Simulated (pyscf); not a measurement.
Structures and frequencies: ωB97X-D3(BJ)/def2-SVP in PySCF. Correlated levels are frozen-core, on RHF or UHF. ΔMP2 is the change of the MP2 total energy from the triple- to the quadruple-zeta basis.

For H₃C–CH₂–CH₃ (SMILES CCC) -> H₂C=CH₂ (SMILES C=C) + CH₄ (SMILES C), an elimination (singlet surface; C–C, C–H broken, C–H formed), PBE/def2-TZVP gives ΔE‡ = 96.9 kcal/mol and ΔE = +23.7 kcal/mol (zero: the reactant's lowest minimum found). In which direction and how far do B3LYP-D3(BJ)/def2-TZVP, M06-2X/def2-TZVP, CCSD(T)/def2-TZVPP + ΔMP2(QZVPP) move these?

B3LYP-D3(BJ): ΔE‡ = 103.4 kcal/mol, ΔE = +22.1 kcal/mol; M06-2X: ΔE‡ = 110.9 kcal/mol, ΔE = +24.8 kcal/mol; CCSD(T): ΔE‡ = 103.0 kcal/mol, ΔE = +23.4 kcal/mol. PBE's barrier lies under all of them, by 6.1 to 14.0 kcal/mol. Its reaction energy lies among theirs. Low barriers are usual for a GGA, whose delocalisation error favours stretched bonds. On the reactant side the descent stops short of propane's only distinct minimum, 3.0 kcal/mol over it and 111.7 kcal/mol under the saddle at ωB97X-D3(BJ). At ωB97X-D3(BJ) the barrier from the zero used here is 114.6 kcal/mol. The same reactants have a lower exit, to CH₃• + •H₂C–CH₃ (no saddle counted: cutting one bond costs +96.0 kcal/mol at ωB97M-D3(BJ), against +110.2 kcal/mol here). One saddle was located; it need not be the lowest between these sides. The saddle was located on a restricted solution that is unstable towards spin polarisation, so biradical character is likely and single-reference numbers are less safe. The CCSD(T) − MP2 part came from the unnamed code, without density fitting, on the same reference.
